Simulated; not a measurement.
Chalcopyrite CdSnP2 was calculated with LDA (PAW).

Numerical settings: plane-wave cutoff 520 eV, 8×8×8 k mesh, Fermi–Dirac smearing 0.01 eV, scalar-relativistic PAW data made under PBE.

Shape and atoms are relaxed at each volume.

Pressure at four volumes; x = ln(V/24.373 Å³). One pressure is withheld.

| V (Å³/atom) | x | P (GPa) |
|---|---|---|
| 23.398 | -0.0408 | ? |
| 23.885 | -0.0202 | 1.48 |
| 24.373 | 0.0000 | 0.00 |
| 25.348 | 0.0392 | -2.50 |

Task: Pass a parabola P(x) through the three rows shown, estimate the bulk modulus and its pressure derivative near zero pressure, and predict the withheld pressure.

Result: Slopes between the rows: (0.00 − (1.48))/(0.0000 − (-0.0202)) = -73.27 and (-2.50 − (0.00))/(0.0392 − (0.0000)) = -63.78 GPa. Their difference over the span 0.0594 is c = 9.49/0.0594 = 159.8 GPa, so P(x) = 1.48 + (-73.27)(x − (-0.0202)) + 159.8 (x − (-0.0202))(x − (0.0000)). At the middle row B = −dP/dx = −[-73.27 + 159.8 × 0.0202] = 70.0 GPa, and B′ = dB/dP = 2c/B = 4.6. At x = -0.0408 the parabola gives 3.12 GPa; the run gives 3.13 GPa. The Birch–Murnaghan fit to the energies at all volumes has B0 = 69.8 GPa and B′ = 4.7.

Note: the relaxation could not lower the start's symmetry, so the cell can be a saddle point above a distorted one.

Spin–orbit coupling is not included.

The program is a first-principles code.
